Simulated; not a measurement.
Born–Oppenheimer molecular dynamics of ClH6PSi (9 atoms, charge 0, multiplicity 1). It starts at the highest image of a converged band. Of that band: Neighbouring images differ by up to 3.5 eV, so the band resolves the path poorly. A vibrational analysis at the climbing image gives one clearly imaginary mode, 1205i cm⁻¹: a first-order saddle point.

Theory: RHF/def2-SVP.

```
ensemble                      : NVE (velocity Verlet)
time step                     : 0.5 fs
steps asked                   : 200
starting velocities drawn for : 300 K
seed                          : 7371
```

Frames 1 fs apart, positions in Å, forces in eV/Å.

Velocities at 0 fs (Å/ps):

```
Si 2.90 0.56 0.76
Cl -2.01 1.02 -2.07
H -9.58 -9.93 -5.27
H -3.75 0.37 11.50
H 13.46 -28.97 -26.56
P -0.04 -0.83 1.30
H -20.46 -9.93 -3.65
H -6.07 8.44 -0.31
H 17.58 14.21 36.00
```

```xyz
9
Properties=species:S:1:pos:R:3:forces:R:3 time_fs=0 energy_less_start_eV=0.000 T=300
Si -0.207 0.057 -0.102 -0.01 0.01 0.01
Cl 0.317 -0.924 2.380 -0.04 0.01 -0.03
H 0.633 1.175 0.315 0.00 0.00 -0.01
H -1.021 0.477 -1.270 0.00 0.00 0.00
H 0.344 -1.254 -0.439 0.00 -0.01 -0.01
P -2.491 0.374 0.987 0.05 -0.02 0.00
H -3.085 -0.735 0.351 0.00 0.00 0.00
H -2.675 -0.059 2.312 0.00 -0.01 0.00
H -1.105 -0.423 1.395 0.00 0.01 0.03
9
Properties=species:S:1:pos:R:3:forces:R:3 time_fs=1 energy_less_start_eV=0.020 T=278
Si -0.204 0.057 -0.101 -0.12 -0.86 -0.24
Cl 0.315 -0.923 2.378 -0.07 0.03 -0.02
H 0.624 1.165 0.310 0.24 0.26 0.11
H -1.025 0.478 -1.258 -0.01 0.02 -0.10
H 0.358 -1.282 -0.465 -0.25 0.62 0.21
P -2.491 0.373 0.988 -0.13 -0.17 -0.27
H -3.105 -0.745 0.348 0.24 0.28 0.18
H -2.681 -0.051 2.312 0.00 -0.05 0.08
H -1.088 -0.409 1.432 0.10 -0.11 0.04
9
Properties=species:S:1:pos:R:3:forces:R:3 time_fs=2 energy_less_start_eV=0.064 T=230
Si -0.201 0.057 -0.101 -0.29 -1.48 -0.45
Cl 0.313 -0.922 2.376 -0.12 0.04 0.00
H 0.617 1.158 0.306 0.44 0.47 0.22
H -1.029 0.478 -1.248 -0.01 0.04 -0.19
H 0.368 -1.304 -0.490 -0.41 1.05 0.38
P -2.491 0.372 0.990 -0.27 -0.25 -0.49
H -3.123 -0.752 0.346 0.43 0.47 0.32
H -2.687 -0.043 2.313 0.01 -0.09 0.14
H -1.069 -0.396 1.468 0.23 -0.24 0.07
9
Properties=species:S:1:pos:R:3:forces:R:3 time_fs=3 energy_less_start_eV=0.099 T=192
Si -0.198 0.057 -0.100 -0.49 -1.76 -0.61
Cl 0.311 -0.920 2.374 -0.18 0.06 0.02
H 0.614 1.155 0.304 0.55 0.56 0.27
H -1.033 0.479 -1.239 0.01 0.05 -0.26
H 0.375 -1.317 -0.510 -0.49 1.28 0.51
P -2.492 0.371 0.991 -0.34 -0.24 -0.62
H -3.137 -0.754 0.348 0.54 0.55 0.38
H -2.693 -0.036 2.314 0.03 -0.12 0.16
H -1.048 -0.385 1.505 0.38 -0.38 0.15
9
Properties=species:S:1:pos:R:3:forces:R:3 time_fs=4 energy_less_start_eV=0.094 T=198
Si -0.196 0.056 -0.100 -0.71 -1.67 -0.72
Cl 0.309 -0.919 2.372 -0.27 0.08 0.06
H 0.616 1.158 0.305 0.54 0.49 0.27
H -1.036 0.481 -1.233 0.05 0.06 -0.30
H 0.378 -1.317 -0.526 -0.49 1.31 0.59
P -2.492 0.370 0.991 -0.34 -0.13 -0.67
H -3.145 -0.752 0.353 0.57 0.51 0.37
H -2.699 -0.031 2.318 0.07 -0.14 0.14
H -1.024 -0.378 1.544 0.56 -0.52 0.27
9
Properties=species:S:1:pos:R:3:forces:R:3 time_fs=5 energy_less_start_eV=0.040 T=257
Si -0.193 0.055 -0.100 -0.95 -1.20 -0.78
Cl 0.307 -0.918 2.370 -0.37 0.10 0.11
H 0.624 1.165 0.308 0.42 0.29 0.21
H -1.040 0.483 -1.229 0.12 0.07 -0.33
H 0.375 -1.305 -0.536 -0.40 1.14 0.61
P -2.492 0.369 0.992 -0.26 0.07 -0.65
H -3.149 -0.744 0.361 0.52 0.36 0.29
H -2.704 -0.026 2.322 0.13 -0.16 0.08
H -0.994 -0.376 1.585 0.79 -0.68 0.46
9
Properties=species:S:1:pos:R:3:forces:R:3 time_fs=6 energy_less_start_eV=-0.057 T=364
Si -0.191 0.053 -0.100 -1.29 -0.43 -0.82
Cl 0.304 -0.917 2.368 -0.47 0.11 0.20
H 0.635 1.175 0.313 0.24 0.00 0.12
H -1.042 0.485 -1.229 0.22 0.08 -0.34
H 0.369 -1.282 -0.541 -0.23 0.78 0.58
P -2.493 0.368 0.993 -0.11 0.37 -0.59
H -3.147 -0.733 0.372 0.38 0.11 0.14
H -2.707 -0.024 2.328 0.21 -0.17 0.00
H -0.956 -0.380 1.631 1.05 -0.84 0.71
9
Properties=species:S:1:pos:R:3:forces:R:3 time_fs=7 energy_less_start_eV=-0.187 T=508
Si -0.190 0.051 -0.100 -1.74 0.57 -0.84
Cl 0.302 -0.916 2.366 -0.49 0.07 0.37
H 0.648 1.185 0.319 0.05 -0.30 0.02
H -1.042 0.489 -1.232 0.33 0.09 -0.35
H 0.360 -1.251 -0.540 0.02 0.23 0.47
P -2.493 0.367 0.993 0.10 0.72 -0.54
H -3.142 -0.722 0.385 0.17 -0.21 -0.04
H -2.709 -0.022 2.333 0.31 -0.19 -0.08
H -0.908 -0.393 1.684 1.25 -0.97 0.98
9
Properties=species:S:1:pos:R:3:forces:R:3 time_fs=8 energy_less_start_eV=-0.334 T=669
Si -0.189 0.049 -0.101 -2.31 1.66 -0.84
Cl 0.299 -0.915 2.364 -0.13 -0.14 0.75
H 0.663 1.192 0.325 -0.10 -0.54 -0.06
H -1.039 0.493 -1.239 0.44 0.09 -0.35
H 0.352 -1.219 -0.534 0.33 -0.46 0.31
P -2.494 0.366 0.993 0.35 1.05 -0.52
H -3.135 -0.712 0.397 -0.05 -0.52 -0.23
H -2.707 -0.023 2.338 0.40 -0.22 -0.14
H -0.849 -0.414 1.746 1.07 -0.91 1.08
9
Properties=species:S:1:pos:R:3:forces:R:3 time_fs=9 energy_less_start_eV=-0.431 T=771
Si -0.189 0.048 -0.102 -2.86 2.62 -0.82
Cl 0.297 -0.914 2.362 1.22 -0.78 1.59
H 0.676 1.194 0.331 -0.20 -0.69 -0.12
H -1.031 0.498 -1.248 0.53 0.09 -0.34
H 0.347 -1.191 -0.526 0.63 -1.13 0.13
P -2.494 0.366 0.993 0.59 1.26 -0.52
H -3.128 -0.707 0.407 -0.22 -0.75 -0.37
H -2.702 -0.026 2.341 0.48 -0.24 -0.19
H -0.780 -0.444 1.817 -0.17 -0.37 0.63
9
Properties=species:S:1:pos:R:3:forces:R:3 time_fs=10 energy_less_start_eV=-0.315 T=643
Si -0.190 0.048 -0.103 -3.22 3.19 -0.76
Cl 0.295 -0.913 2.361 4.28 -2.14 3.05
H 0.687 1.189 0.335 -0.25 -0.74 -0.14
H -1.019 0.504 -1.261 0.59 0.08 -0.30
H 0.348 -1.174 -0.516 0.83 -1.58 0.00
P -2.494 0.366 0.993 0.75 1.28 -0.55
H -3.124 -0.709 0.413 -0.29 -0.81 -0.41
H -2.692 -0.031 2.343 0.52 -0.25 -0.21
H -0.714 -0.477 1.895 -3.20 0.97 -0.66
9
Properties=species:S:1:pos:R:3:forces:R:3 time_fs=11 energy_less_start_eV=-0.059 T=372
Si -0.191 0.048 -0.105 -3.29 3.19 -0.75
Cl 0.294 -0.913 2.361 7.73 -3.58 4.28
H 0.696 1.177 0.339 -0.25 -0.68 -0.14
H -1.001 0.511 -1.277 0.59 0.05 -0.26
H 0.357 -1.171 -0.506 0.82 -1.61 -0.03
P -2.494 0.366 0.992 0.78 1.09 -0.65
H -3.122 -0.718 0.416 -0.23 -0.68 -0.35
H -2.678 -0.038 2.343 0.53 -0.25 -0.21
H -0.679 -0.501 1.966 -6.68 2.46 -1.90
```

Of the whole run (100 fs, mean temperature of the second half 2612 K): The conserved energy stayed within 0.95 meV per atom of its start (net change 0.061 meV per atom), so the integration is sound. The kinetic energy rose, since the run started high on the potential surface and went downhill. It ends in pieces (ClH + H5PSi), so much of that is their flight and rotation, not heat. A run of 0.1 ps of so small a system gives no equilibrium averages. The orbitals stay closed-shell, which can raise the energy where a bond breaks towards radicals; this wasn't checked here.

Time of the run: 3.9 min on 1 thread of Arm Neoverse V2 (shared host), peak memory 0.15 GiB.
